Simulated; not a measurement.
`CC1(F)C=N1` + H₂ → `FC1C=N1` + CH₄ at 600 K and 1 bar (hydrogenolysis of a C–C bond).

Calculated with an electronic-structure code (gas phase, PBE0-D4/def2-TZVP geometries, no zero-point term in ΔE). CBS: MP2 limit from def2 TZ/QZ plus the TZ coupled-cluster correction, frozen cores. This one scheme is used for every species.

```json
{"species": "`CC1(F)C=N1`", "CCSD(T)/CBS energy (Eh)": "-270.97864", "H − E (kJ/mol)": "219.4", "S (J/(mol·K))": "366.1"}
{"species": "H₂", "CCSD(T)/CBS energy (Eh)": "-1.17544", "H − E (kJ/mol)": "43.9", "S (J/(mol·K))": "150.8"}
{"species": "`FC1C=N1`", "CCSD(T)/CBS energy (Eh)": "-231.70883", "H − E (kJ/mol)": "133.2", "S (J/(mol·K))": "312.7"}
{"species": "CH₄", "CCSD(T)/CBS energy (Eh)": "-40.46206", "H − E (kJ/mol)": "140.4", "S (J/(mol·K))": "215.7"}
```

H − E and S are ideal-gas, rigid-rotor, harmonic terms from PBE0-D4/def2-TZVP, for one conformer and one mirror image of each species. For small species the MP2-based limit differs from directly extrapolated CCSD(T) by up to some mEh (0.8 for H₂); such offsets cancel only in part. 1 Eh = 2625.50 kJ/mol, R = 8.31446 J/(mol·K).

Problem. By hand: ΔE, ΔH, ΔS and ΔG.

Solution. ΔE = (-231.70883) + (-40.46206) − (-270.97864) − (-1.17544) = -0.01681 Eh = -44.1 kJ/mol. Δ(H − E) = 133.2 + 140.4 − 219.4 − 43.9 = 10.3, so ΔH = -33.8 kJ/mol. ΔS = 312.7 + 215.7 − 366.1 − 150.8 = 11.5 J/(mol·K). ΔG = -33.8 − 600 × (11.5)/1000 = -40.7 kJ/mol.

Problem. By hand: the equilibrium constant, and the temperature at which ΔG would vanish if ΔH and ΔS stayed fixed.

Solution. log₁₀ K = −ΔG/(RT ln 10) = 3.5. ΔH and −TΔS have one sign here, so there is no such temperature.

The number of gas molecules stays the same, so ΔS is small and ΔH decides. A doubt of 5 kJ/mol in ΔE shifts log₁₀ K by 0.4 here. Other conformers and mirror images would add mixing entropy, several J/(mol·K) or more a flexible species. These are equilibria of isolated gas molecules and say nothing of rates. Largest T1 diagnostic: 0.012 (customary marks: 0.02 for closed shells, 0.045 for open ones).

ΔS is within the doubt of such terms, so its sign, and with it that verdict, could turn.

Wall times of runs on species here (2 to 9 atoms): PBE0-D4/def2-TZVP relaxation (4 runs), 0.15 to 20 s each; PBE0-D4/def2-TZVP vibrational analysis (4 runs), 0.15 s to 1.9 min each. They ran on 2 threads of Arm Neoverse V1 or Intel Xeon Platinum 8488C (where recorded). Some hosts were shared, so the times are rough. The program was a development build.
